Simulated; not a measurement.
What each rung costs, and what it gives

Saddle point of C$_{2}$H$_{6}$O$_{3}$, closed shell (CH₂O₂ ([O][CH][OH]) + CH₄O ([CH3][OH]) → CH₂O₂ ([O][CH][OH]) + CH₄O ([CH3][OH]); bonds formed: H1–O7, O5–H6; bonds broken: H1–O2, H6–O7), PBE0-D4/def2-TZVP structure:

```xyz
11
angstrom
H -0.6177 -0.6515 -0.2243
O 0.0865 -1.7634 -0.3281
C 1.1677 -1.3463 -0.8190
H 1.9543 -2.0866 -1.0195
O 1.4150 -0.1439 -1.0963
H 0.2916 0.4569 -0.7498
O -0.7620 0.4620 -0.3439
C -0.8590 1.1341 0.9056
H -0.7679 2.2071 0.7367
H -1.8346 0.9239 1.3441
H -0.0741 0.8077 1.5945
```

Barriers are electronic and count from the start structure reached by relaxing down the imaginary mode.

Program: an electronic-structure code. Basis: as named in each row. Cores are frozen in the correlated methods. B3LYP uses VWN-RPA correlation. Extrapolation: Hartree–Fock as exp(−7.88 √X), correlation as X^−2.97.

Times are rough, for one single point on 4 threads of a shared host (Oxide Virtual Turin-like).

The estimate by CCSD(T) at an estimated basis limit (MP2 extrapolated from triple and quadruple zeta, plus CCSD(T) − MP2 in triple zeta) is 0.578 eV.

```tsv
method	basis	time (s)	barrier (eV)	method less estimate
HF	STO-3G	under 1	0.621	0.043
PBE-D4	STO-3G	under 1	-1.077	-1.656
SPW92	def2-SVP	under 1	-0.053	-0.631
B3LYP-D4	6-31G	under 1	0.446	-0.132
PBE-D4	def2-SVP	under 1	0.247	-0.332
PBE0-D4	def2-SVP	under 1	0.388	-0.190
SPW92	def2-TZVPP	1	0.041	-0.538
BLYP-D4	def2-TZVPP	2	0.444	-0.134
PBE-D4	def2-TZVPP	2	0.333	-0.245
BHLYP-D4	def2-TZVPP	2	0.675	0.096
wB97M-V	def2-SVP	2	0.492	-0.086
r2SCAN-D4	def2-TZVPP	2	0.380	-0.198
B3LYP-D4	def2-TZVPP	2	0.524	-0.054
PBE0-D4	def2-TZVPP	2	0.452	-0.126
r2SCAN0-D4	def2-TZVPP	3	0.475	-0.103
CAM-B3LYP-D4	def2-TZVPP	3	0.513	-0.065
RPA on PBE	def2-TZVPP	4	0.535	-0.043
B97M-V	def2-TZVPP	4	0.612	0.034
wB97X-V	def2-TZVPP	4	0.545	-0.033
B2PLYP	def2-TZVPP	5	0.544	-0.034
wB97M-V	def2-TZVPP	5	0.568	-0.010
PBE-QIDH	def2-TZVPP	5	0.511	-0.068
CCSD(T)	def2-SVP	7	0.592	0.014
MP2	def2-QZVPP	26	0.498	-0.080
CCSD(T)	def2-TZVPP	130	0.563	-0.015
```

All methods are single points on the PBE0-D4 structures; a negative value means that the method puts the saddle structure below the start.

No T1 diagnostic of these runs exceeds 0.016.

Labels in which every atom is bracketed show which atoms are joined, not bond orders.
